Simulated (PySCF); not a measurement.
# Cl2 (chlorine): CCSD(T)/aug-cc-pVTZ

What is the energy change on altering one bond length of Cl2 (chlorine) at CCSD(T)/aug-cc-pVTZ? The job is set up through a Python script.

Program for the calculation: PySCF 2.14.0.

2 further runs of the same task are left out: 2 set aside as unsound or not needed. Runs told in other sessions of the task aren't counted.

### Step 1. The structure to begin with

The species is Cl2 (2 atoms), meant as a singlet with charge 0. As SMILES, `ClCl`. The coordinates come from a GFN2-xTB relaxation.

Bond lengths: Cl1–Cl2 2.016 Å.

### Step 2. The energy at CCSD(T)/aug-cc-pVTZ

job.py

```python
# ClCl
from pyscf import gto, cc

mol = gto.M(
    atom='''
Cl     1.624881    -0.541047     0.833105
Cl    -1.624881     0.541047    -0.833105
''',
    verbose=3,
    max_memory=1860,
    spin=0,
    basis='aug-cc-pvtz',
    unit='bohr',
)

calc0 = mol.RHF()
calc0.conv_tol = 1e-10
calc0.kernel()
if not calc0.converged:
    calc0 = calc0.newton().run(calc0.mo_coeff, calc0.mo_occ)

mycc = cc.CCSD(calc0, frozen=10)
mycc.kernel()
e_t = mycc.ccsd_t()
energy = mycc.e_tot + e_t
print('Final energy', energy)
```

Started as:

```bash
OMP_NUM_THREADS=1 python job.py
```

Standard output:

```text
converged SCF energy = -918.99964316375
E(CCSD) = -919.4186286615533  E_corr = -0.4189854978030015
CCSD(T) correction = -0.0191071315475448
Final energy -919.4377357931008
```

It took 17 s on 1 thread of Intel Xeon Platinum 8259CL at 2.50GHz (Skylake/Cascade Lake), shared host; peak memory 0.55 GiB.

### Step 3. The distorted shape, same level

mol.xyz

```xyz
2

Cl     1.117844    -0.372216     0.573138
Cl    -0.859850     0.286310    -0.440860
```

calc.py

```python
from pyscf import gto, cc

system = gto.Mole()
system.atom = 'mol.xyz'
system.verbose = 3
system.max_memory = 1860
system.basis = 'aug-cc-pvtz'
system.spin = 0
system.build()

mf = system.RHF()
mf.conv_tol = 1e-10
mf.kernel()
if not mf.converged:
    mf = mf.newton().run(mf.mo_coeff, mf.mo_occ)

mycc = cc.CCSD(mf, frozen=10)
mycc.kernel()
e_t = mycc.ccsd_t()
e_final = mycc.e_tot + e_t
print(f'total energy: {e_final:.8f} hartree')
```

Started as:

```bash
OMP_NUM_THREADS=1 python calc.py
```

Standard output:

```text
converged SCF energy = -918.968924676357
E(CCSD) = -919.3966522976457  E_corr = -0.4277276212887132
CCSD(T) correction = -0.0218642751869426
total energy: -919.41851657 hartree
```

It took 19 s on 1 thread of Intel Xeon Platinum 8259CL at 2.50GHz (Skylake/Cascade Lake), shared host; peak memory 0.55 GiB.

### Step 4. Results

Level: CCSD(T)/aug-cc-pVTZ, 10 core orbitals frozen.

```
                                                           quantity          value
                                          first shape: total energy  -919.43774 Eh
                  first shape: dipole moment (Hartree–Fock density)         0.00 D
                   first shape: HOMO energy (Hartree–Fock orbitals)      -12.17 eV
                   first shape: LUMO energy (Hartree–Fock orbitals)        0.49 eV
                 first shape: HOMO–LUMO gap (Hartree–Fock orbitals)       12.66 eV
          first shape: correlation energy (10 core orbitals frozen)     -438.1 mEh
                                        first shape: (T) correction     -19.11 mEh
                                         first shape: T1 diagnostic          0.009
                                      distorted shape: total energy  -919.41852 Eh
              distorted shape: dipole moment (Hartree–Fock density)         0.00 D
               distorted shape: HOMO energy (Hartree–Fock orbitals)      -12.85 eV
               distorted shape: LUMO energy (Hartree–Fock orbitals)       -1.58 eV
             distorted shape: HOMO–LUMO gap (Hartree–Fock orbitals)       11.26 eV
      distorted shape: correlation energy (10 core orbitals frozen)     -449.6 mEh
                                    distorted shape: (T) correction     -21.86 mEh
                                     distorted shape: T1 diagnostic          0.010
energy change with the Cl1–Cl2 bond stretched from 2.016 to 2.318 Å       0.523 eV
```

In words: With the Cl1–Cl2 bond stretched from 2.016 to 2.318 Å the energy rises by 0.52 eV (50.5 kJ/mol). The first shape isn't relaxed at this level, so the change isn't measured from a minimum. The triples (first shape) make up 4.4 % of the correlation energy. The triples (distorted shape) make up 4.9 % of the correlation energy.
